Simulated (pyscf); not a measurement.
F–W(F)(F)(F)=Se + H₂ → F–WH(F)(F)(F)–SeH (addition across a multiple bond or ene-type step; singlet surface; H–H broken, H–Se, H–W formed). PySCF, gas phase, ωB97X-D3(BJ)/def2-SVP geometries. Energies in kJ/mol from the separated reactants.

```tsv
level	barrier	reaction energy
ωB97X-D3(BJ)/def2-TZVP	…	+66.4
r²SCAN/def2-TZVP	…	…
PBE0-D3(BJ)/def2-TZVP	172.1	+68.5
M06-2X/def2-TZVP	203.8	+84.5
ωB97M-D3(BJ)/def2-TZVP	191.0	+68.7
HF/def2-TZVP	253.7	+82.1
```

### Question
Some entries are withheld; supply them.

### Answer

- ωB97X-D3(BJ)/def2-TZVP, barrier: 190.1
- r²SCAN/def2-TZVP, barrier: 174.2
- r²SCAN/def2-TZVP, reaction energy: +81.9

The functionals in the table span 31.7 kJ/mol in this barrier, from PBE0-D3(BJ) to M06-2X. On the product side the descent ends in a point that may be a rotor saddle (no frequency run), 8.5 kJ/mol over the lowest minimum found and 115.2 kJ/mol under the saddle at ωB97X-D3(BJ)/def2-TZVP. One saddle was located; it need not be the lowest between these sides. Elements up to Kr have no core potential and no relativistic terms here. Elements past Kr carry the def2 core potentials, without spin-orbit coupling.
